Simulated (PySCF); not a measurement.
Nitrosyl chloride, ClNO.
Z-matrix (Å and degrees, GFN2-xTB geometry), rows numbered from 1:
```
O 
N   1  1.1632
Cl  2  1.7925  1  115.63
```

Theory: wB97X-D/def2-SVPD in PySCF (dipole) on a GFN2-xTB geometry, gas phase.

Take the most abundant isotopes and a rigid rotor. 

What are A, B and C (GHz)?

Ia = 5.44, Ib = 78.28, Ic = 83.72 u·Å²; 505379 MHz·u·Å²/I gives 92863, 6456 and 6036 MHz, that is A = 92.863, B = 6.4560, C = 6.0363 GHz.

Classify the top.

A near-prolate asymmetric top. Ray's parameter κ = (2B − A − C)/(A − C) = -0.990; −1 is the prolate and +1 the oblate limit.

List the rotational levels J(Ka,Kc) to J = 5 (MHz).

Above 0(0,0):
J = 1: 1(0,1) 12492, 1(1,1) 98899, 1(1,0) 99319
J = 2: 2(0,2) 37475, 2(1,2) 123464, 2(1,1) 124723, 2(2,1) 383943, 2(2,0) 383944
J = 3: 3(0,3) 74946, 3(1,3) 160310, 3(1,2) 162828, 3(2,2) 421420, 3(2,1) 421427, 3(3,1) 854502, 3(3,0) 854502
J = 4: 4(0,4) 124900, 4(1,4) 209437, 4(1,3) 213634, 4(2,3) 471388, 4(2,2) 471410, 4(3,2) 904475, 4(3,1) 904475, 4(4,1) 1510787, 4(4,0) 1510787
J = 5: 5(0,5) 187331, 5(1,5) 270843, 5(1,4) 277138, 5(2,4) 533846, 5(2,3) 533899, 5(3,3) 966942, 5(3,2) 966942, 5(4,2) 1573252, 5(4,1) 1573252, 5(5,1) 2352796, 5(5,0) 2352796

Which lines would a microwave search look for?

The dipole components are |μa| = 0.45 D, |μb| = 0.07 D, |μc| = 0.00 D; the mirror of this Cs structure is the ab plane, so μc vanishes by symmetry and there are no c-type lines. The squared components, which scale the intensities, stand as 1.00 : 0.03 (a : b). Some lines, for components of 0.1 D or more:

| type | branch | J(Ka,Kc) | MHz | lower level (cm⁻¹) |
| --- | --- | --- | --- | --- |
| a | Q | 1(1,0) ← 1(1,1) | 420 | 3.299 |
| a | Q | 2(1,1) ← 2(1,2) | 1259 | 4.118 |
| a | R | 1(0,1) ← 0(0,0) | 12492 | 0.000 |
| a | R | 2(1,2) ← 1(1,1) | 24565 | 3.299 |
| a | R | 2(0,2) ← 1(0,1) | 24983 | 0.417 |
| a | R | 2(1,1) ← 1(1,0) | 25404 | 3.313 |

Not checked by GFN2-xTB frequencies. No vibrational averaging or centrifugal distortion is included, and the geometry carries the error of its method. Quadrupole hyperfine structure (14N, 35Cl) is left out.

The TDDFT wB97X-D/def2-SVPD run behind this (3 atoms in its input) needed 2.3 s on one thread (processor not recorded).
